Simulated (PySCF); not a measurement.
From one molecule to another.

First species: C5H6O.
SMILES: `C#CC(=O)CC`

Second species: C₅H₆O.
Bonds: C1–C2, C2–C3 (aromatic), C3–C4 (aromatic), C4–O5 (aromatic), O5–C6 (aromatic), C2–C6 (aromatic). Hydrogens: H7, H8, H9 on C1; H10 on C3; H11 on C4; H12 on C6.

Levels: wB97X-D/def2-SVPD for dipole moment, HOMO energy, LUMO energy, HOMO–LUMO gap, static isotropic polarisability and electronic spatial extent ⟨r²⟩ about the centre of nuclear charge; TDDFT wB97X-D/def2-SVPD for lowest singlet excitation; TDA wB97X-D/def2-SVPD for lowest triplet excitation (Tamm–Dancoff); GFN2-xTB for rotational constant A and rotational constant C. Geometries: GFN2-xTB. Each species is one conformer at its optimised geometry, gas phase, non-relativistic unless stated. Electronic properties by PySCF.

Dipoles, sizes and rotational constants follow the conformer. The torsions of the flexible species, by atom-mapped SMILES:
- `[CH:1]#[C:2][C:3](=[O:4])[CH2:5][CH3:6]`: C2–C3–C5–C6 180°

```csv
property,column X,column Y
dipole moment,3.04 D,0.98 D
HOMO energy,-9.87 eV,-8.31 eV
LUMO energy,0.03 eV,2.14 eV
HOMO–LUMO gap,9.90 eV,10.45 eV
lowest singlet excitation,4.11 eV,6.26 eV
lowest triplet excitation (Tamm–Dancoff),3.59 eV,4.16 eV
static isotropic polarisability,61.3 au,58.7 au
electronic spatial extent ⟨r²⟩ about the centre of nuclear charge,654 bohr²,508 bohr²
rotational constant A,8.634 GHz,9.052 GHz
rotational constant C,1.836 GHz,2.520 GHz
```

Which column belongs to which species?

Column X is the first species and column Y the second. The first has 12 atoms and 44 electrons, the second 12 and 44.

How does each property change from the first species to the second?

dipole moment -2.06 D; HOMO energy +1.56 eV; LUMO energy +2.11 eV; HOMO–LUMO gap +0.55 eV; lowest singlet excitation +2.15 eV; lowest triplet excitation (Tamm–Dancoff) +0.57 eV; static isotropic polarisability -2.6 au; electronic spatial extent ⟨r²⟩ about the centre of nuclear charge -146 bohr²; rotational constant A +0.418 GHz; rotational constant C +0.684 GHz.

On the first: The principal polarisabilities are 44.5, 56.0 and 83.4 au; their mean is the isotropic value. No computed singlet falls in the visible range (750 to 380 nm, 1.65 to 3.26 eV); S1 lies 0.85 eV above its blue end.

On the second: The principal polarisabilities are 42.2, 62.9 and 71.1 au; their mean is the isotropic value. The polarisability is 8.70 Å³ as a volume (1 au = 0.148185 Å³), or 1.33 au for each of the 44 electrons.

Run times: of two timed runs behind this (TDDFT wB97X-D/def2-SVPD; inputs of 12 atoms), the shorter needed 19 s of wall time and the longer 24 s, on one thread (processor not recorded).
